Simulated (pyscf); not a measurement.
H₂N–Si(NH₂)(OH)–Cl (SMILES N[Si](N)(O)Cl) + H₂ (SMILES [H][H]) -> H₂N–SiH(NH₂)–Cl (SMILES N[SiH](N)Cl) + H₂O (SMILES O), a four-centre exchange (singlet surface; O–Si, H–H broken, H–Si, H–O formed). Structures and frequencies: ωB97X-D3(BJ)/def2-SVP in PySCF. Energies in eV from the separated reactants.

Small-basis levels: PySCF, no dispersion term, spherical d functions. AM1 to PM7: differences of heats of formation from MOPAC, which are fitted to 298 K values and so differ in kind from electronic energies by zero-point and thermal terms. Cost: rough CPU time at the saddle relative to B3LYP/6-31G*, from one job on a shared machine.

```
level                   barrier  reaction energy        cost
----------------------  -------  ---------------  ----------
HF/6-31G*                  3.35            +0.94        0.07
B3LYP/3-21G                2.40            +1.56         0.7
B3LYP/6-31G*               2.59            +1.10           1
M06-2X/6-31G*              2.54            +1.20           2
B3LYP/6-311+G**            2.49            +0.74           2
B3LYP/def2-SVP             2.33            +0.95           1
AM1                        3.20            +0.84           –
PM3                        3.67            +1.95           –
PM6                        2.89            +1.92           –
ωB97M-D3(BJ)/def2-TZVP     2.44            +1.04           –
```

Against the last row the barrier runs from -0.11 (B3LYP/def2-SVP) to +1.23 eV (PM3). ωB97M-D3(BJ)/def2-TZVP has limits of its own. One saddle was located; it need not be the lowest between these sides.
